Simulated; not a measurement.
Input:

Input:
```yaml
crystal:
  periodic: [false, false, false]
  atoms:
    - {symbol: O, position_ang: [0.61903123, 1.74340545, 0.21319574]}
    - {symbol: C, position_ang: [0.12601593, 0.69608827, 0.09259536]}
    - {symbol: N, position_ang: [1.16915724, -0.52239764, -0.10356643]}
    - {symbol: C, position_ang: [-1.24630131, 0.19716450, 0.08461737]}
    - {symbol: H, position_ang: [0.91456383, -1.34764210, 0.45060922]}
    - {symbol: H, position_ang: [-1.93234796, 1.03902722, -0.00365176]}
    - {symbol: H, position_ang: [-1.42902020, -0.50785522, -0.72391827]}
    - {symbol: H, position_ang: [-1.46365739, -0.31003361, 1.02674065]}
    - {symbol: H, position_ang: [2.10447770, -0.19203687, 0.17373926]}
    - {symbol: H, position_ang: [1.20685825, -0.79056144, -1.09457110]}
basis:
  gaussian:
    orbitals: def2-TZVP
hamiltonian:
  xc: b3lyp
  dispersion: d3bj
total_charge: 1
relax: {f_tol: 0.002, max_steps: 150}
```

**Question.** Which total energy does the run end on?

**Answer.** -209.63477 Eh (B3LYP-D3(BJ)/def2-TZVP). The basis has 160 functions. The run takes about 100 core-seconds (a rough figure).

It need not be the lowest isomer of its formula.
